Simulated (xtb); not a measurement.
xtb input:

```bash
xtb mol.xyz --gfn 2 --ohess tight --chrg -1 --uhf 0
```
mol.xyz:
```
8

O      0.49731257     1.80243412    -0.06953976
C      0.09293843     0.65278563    -0.09209889
N      1.05626784    -0.36704721    -0.06842863
C     -1.29053082     0.17087895    -0.01800124
H      0.75751495    -1.36144219     0.09583000
H     -1.50410121    -0.52296770    -0.83024202
H     -1.55192777    -0.23822135     0.93436699
H      1.97157790    -0.15740604     0.06465560
```

Task: Which total energy does the run end on?

Result: -13.46150 Eh (GFN2-xTB).

It need not be the lowest isomer of its formula. Whether it binds its extra electron was not tested at this geometry.
